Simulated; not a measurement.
Molecular dynamics of C$_{2}$H$_{2}$Li, charge +1

Input file:

```yaml
crystal:
  periodic: [false, false, false]
  atoms:
    - { symbol: Li, position_ang: [-0.506522, 1.739983, -0.107495] }
    - { symbol: C, position_ang: [0.100442, -0.35614, 0.635871] }
    - { symbol: C, position_ang: [0.126668, -0.425764, -0.587647] }
    - { symbol: H, position_ang: [0.103562, -0.383233, 1.72545] }
    - { symbol: H, position_ang: [0.175951, -0.574847, -1.666179] }
total_charge: 1
basis:
  gaussian: { orbitals: def2-SVP }
hamiltonian:
  xc: pbe
md:
  timestep: 0.25
  n_steps: 500
  ensemble: nvt_langevin
  temperature: 500.0
  initial_velocities: maxwell_boltzmann
  seed: 137732
  friction: 0.01
scf:
  lower_state_search: "off"
```

Launched with:

```bash
$ dft run input.yaml --threads 1 --pin off --max-ram 2048MiB --backend cpu --events-out ev --progress --plain --runs-dir out
```

It starts from a relaxed structure.

Output, in part (step lines, the closing report, with atoms numbered from 0):

```
md step     0: t =     0.00 fs  T =   400.0 K  F+E_penalty+E_count = -2297.97919234 eV  E_kin = 0.258520 eV  (13 SCF iters)
md step     1: t =     0.25 fs  T =   398.2 K  F+E_penalty+E_count = -2297.97797877 eV  E_kin = 0.257332 eV  (18 SCF iters)
md step     2: t =     0.50 fs  T =   381.5 K  F+E_penalty+E_count = -2297.97437754 eV  E_kin = 0.246551 eV  (18 SCF iters)
md step     3: t =     0.75 fs  T =   388.3 K  F+E_penalty+E_count = -2297.96849534 eV  E_kin = 0.250974 eV  (18 SCF iters)
md step     4: t =     1.00 fs  T =   365.9 K  F+E_penalty+E_count = -2297.96065541 eV  E_kin = 0.236467 eV  (18 SCF iters)
md step     5: t =     1.25 fs  T =   372.1 K  F+E_penalty+E_count = -2297.95180209 eV  E_kin = 0.240498 eV  (18 SCF iters)
md step     6: t =     1.50 fs  T =   346.7 K  F+E_penalty+E_count = -2297.94244960 eV  E_kin = 0.224062 eV  (18 SCF iters)
md step     7: t =     1.75 fs  T =   345.2 K  F+E_penalty+E_count = -2297.93292988 eV  E_kin = 0.223104 eV  (18 SCF iters)
[... lines left out ...]
md step   497: t =   124.25 fs  T =   299.5 K  F+E_penalty+E_count = -2297.88616297 eV  E_kin = 0.193558 eV  (19 SCF iters)
md step   498: t =   124.50 fs  T =   279.4 K  F+E_penalty+E_count = -2297.87711907 eV  E_kin = 0.180581 eV  (19 SCF iters)
md step   499: t =   124.75 fs  T =   263.4 K  F+E_penalty+E_count = -2297.87060840 eV  E_kin = 0.170242 eV  (19 SCF iters)
md step   500: t =   125.00 fs  T =   275.4 K  F+E_penalty+E_count = -2297.86740775 eV  E_kin = 0.177999 eV  (12 SCF iters)
Total energy: -2297.86745457 eV, -84.4450714050 hartree
Atom 0 at    -1.024792     1.730572     0.186890 Å, force    -0.007581     0.007806    -0.054823 eV/Å
Atom 1 at    -0.170650    -0.288890     0.739404 Å, force    -0.137863    -0.023304    -3.049320 eV/Å
Atom 2 at    -0.239767    -0.381899    -0.492180 Å, force    -0.449770     0.131910     1.398689 eV/Å
Atom 3 at     0.052503    -0.190580     1.750541 Å, force     0.412716    -0.007098     2.116159 eV/Å
Atom 4 at    -0.510781    -0.547985    -1.525583 Å, force     0.182498    -0.109314    -0.410705 eV/Å
Dipole moment:    -0.552320     1.353970     0.014638 e Å
```

The steps, from the saved trajectory:

| time (fs) | T (K) | potential energy less start (eV) |
| --- | --- | --- |
| 0.0 | 400 | 0.000 |
| 4.0 | 221 | 0.076 |
| 8.0 | 158 | 0.137 |
| 12.0 | 178 | 0.148 |
| 16.0 | 290 | 0.083 |
| 20.0 | 383 | 0.079 |
| 24.0 | 355 | 0.121 |
| 28.0 | 238 | 0.223 |
| 32.0 | 166 | 0.255 |
| 36.0 | 292 | 0.212 |
| 40.0 | 349 | 0.179 |
| 44.0 | 229 | 0.188 |
| 48.0 | 192 | 0.230 |
| 52.0 | 188 | 0.276 |
| 56.0 | 300 | 0.242 |
| 60.0 | 306 | 0.205 |
| 64.0 | 335 | 0.215 |
| 68.0 | 266 | 0.205 |
| 72.0 | 310 | 0.232 |
| 76.0 | 431 | 0.142 |
| 80.0 | 442 | 0.103 |
| 84.0 | 498 | 0.086 |
| 88.0 | 412 | 0.114 |
| 92.0 | 440 | 0.108 |
| 96.0 | 304 | 0.139 |
| 100.0 | 244 | 0.124 |
| 104.0 | 163 | 0.118 |
| 108.0 | 182 | 0.108 |
| 112.0 | 182 | 0.103 |
| 116.0 | 229 | 0.126 |
| 120.0 | 256 | 0.124 |
| 124.0 | 340 | 0.083 |

The run went to its last step. The mean temperature of the second half is 38 % below the set value. A run of 0.12 ps of so small a system gives no equilibrium averages. Limits of this set-up: the dipole of an ion depends on the origin.

The same pairs are bonded in the first frame and the last. Pairs count as bonded within 1.25 times the sum of covalent radii (0.12 Å more for H–H).

Last frame:

```xyz
5
Properties=species:S:1:pos:R:3
Li -1.025 1.731 0.187
C -0.171 -0.289 0.739
C -0.240 -0.382 -0.492
H 0.052 -0.191 1.750
H -0.511 -0.548 -1.526
```

The run took 14 min on 1 CPU thread of a shared host.
